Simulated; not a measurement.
Program: an electronic-structure code.

Input file:

```yaml
crystal:
  periodic: [false, false, false]
  atoms:
    - { symbol: B, position_ang: [-1.531731, 0.296285, -1.31713] }
    - { symbol: Si, position_ang: [0.195514, 0.592926, -0.429983] }
    - { symbol: C, position_ang: [0.532797, -0.820328, 0.799786] }
    - { symbol: H, position_ang: [-2.579567, 0.813719, -1.122454] }
    - { symbol: H, position_ang: [1.279863, 0.605249, -1.406229] }
    - { symbol: H, position_ang: [0.278086, 1.857481, 0.299089] }
    - { symbol: H, position_ang: [0.582049, -1.798226, 0.28702] }
    - { symbol: H, position_ang: [1.497316, -0.662496, 1.316674] }
    - { symbol: H, position_ang: [-0.254338, -0.884599, 1.573227] }
magnetization:
  spin_polarized: true
  initial_magnetization: 1
basis:
  gaussian: { orbitals: STO-3G }
hamiltonian:
  xc: blyp
md:
  timestep: -0.5
  n_steps: 25
  ensemble: nvt_nose_hoover
  temperature: 300.0
  initial_velocities: maxwell_boltzmann
  seed: 634762
```

Command:

```bash
$ dft run input.yaml --threads 1 --pin off --max-ram 2048MiB --backend cpu --events-out ev --progress --plain --runs-dir out
```

What happens when this is run?

The input was rejected before any iteration.

```
Error: invalid value for `md.timestep`: must be finite and > 0; got -0.5 fs
```

The BLYP/STO-3G dynamics run behind this (9 atoms in its input) lasted 0.02 s of wall time on one thread of Arm Neoverse V2. The host was shared with other jobs. The program was a development build.
